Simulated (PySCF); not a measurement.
Compound: C₅H₅S (charge +1).
Atom-mapped SMILES: `[CH3:1][C:2](=[S:3])[c:4]1[cH:5][cH+:6]1`

Cartesian coordinates in Å at the GFN2-xTB level; atoms count from 1:
```xyz
11
C5H5S angstrom
C     -1.8995    0.0294   -0.2616
C     -0.6559   -0.0406    0.4792
S     -0.2355   -0.1809    2.0666
C      0.7135   -0.0173    0.1658
C      1.9333   -0.6528   -0.2560
C      1.9377    0.6734   -0.1418
H     -1.9422   -0.7716   -1.0056
H     -2.7559   -0.0387    0.4054
H     -1.9470    0.9633   -0.8298
H      2.4228   -1.5772   -0.4611
H      2.4341    1.6158   -0.1869
```

NICS is the negative of the GIAO shielding at a point without a nucleus: at the ring centre (0) and 1 Å above and below it (1); zz is the component along the ring normal. Level: GIAO PBE0/pcSseg-1 (PySCF, non-relativistic, gas phase) on the GFN2-xTB geometry, one conformer.

Ring bond lengths (Å), with Mayer bond orders in brackets: C4–C5 1.439 (0.99), C5–C6 1.331 (1.44), C6–C4 1.439 (0.99).

Q: Give the NICS values of each ring in ppm.

A: 
| ring | type | NICS(0) | NICS(1), two faces | NICS(1)zz, two faces | rms pucker (Å) | centre to ring atoms, mean (Å) |
| --- | --- | --- | --- | --- | --- | --- |
| C4–C5–C6 | 3-membered carbocycle; bonds drawn aromatic by RDKit's count | -27.0 | -8.6 / -8.8 | -13.0 / -25.7 | 0.00 | 0.81 |

Q: What do they say, and how far can they be read as aromaticity?

A: 
- C4–C5–C6: mean NICS(1)zz -19.3 ppm, shielded. A hydrogen on C5, outside the ring, lies 2.10 Å from a NICS(1) probe. The two faces differ by 12.7 ppm, so no symmetry operation interchanges them. NICS(0) lies 18 ppm below the mean NICS(1).

Q: How equal are the bonds by HOMA? HOMA = 1 − mean of α(R − Ropt)² over the ring bonds, with Krygowski's 1993 parameters (CC: Ropt 1.388 Å, α 257.7 Å⁻²).

A: 
- C4–C5–C6: HOMA 0.28 = 1 − EN − GEO, with mean bond length 1.403 Å, EN = α(Ropt − mean)² = 0.057 and GEO = α × variance = 0.663.

Q: At the first NICS(1) probe listed for ring C4–C5–C6, 1 Å off the ring, how large is the induced field along the normal in 1 T applied along it?

A: NICSzz × B0 = -13.0 ppm × 1 T = -13 μT, against the applied field.

Q: Give the inner angles of the rings and the Hirshfeld charges of the ring atoms.

A: 
- C4–C5–C6: C4 55.1° (+0.075 e), C5 62.5° (+0.083 e), C6 62.4° (+0.083 e); sum 180.0° against 180° for a flat convex ring.

Q: How shielded are the nuclei of the rings and their hydrogens (means over atoms taken as equivalent)?

A: 
```
   atoms                 environment  σ isotropic (ppm)  principal values of the symmetric part, first atom (ppm)
      C4     unsaturated ring carbon               65.4                                          -5.7, 6.3, 195.7
 C5 (×2)  unsaturated ring CH carbon               45.1                                        -81.4, 30.8, 185.7
H10 (×2)          hydrogen on carbon              23.14                                          21.0, 23.0, 25.4
```

The PBE0/pcSseg-1 NMR shielding run behind this (11 atoms in its input) took 40 s on one thread of AMD EPYC, with a peak memory of 0.7 GiB. The host was shared with other jobs.
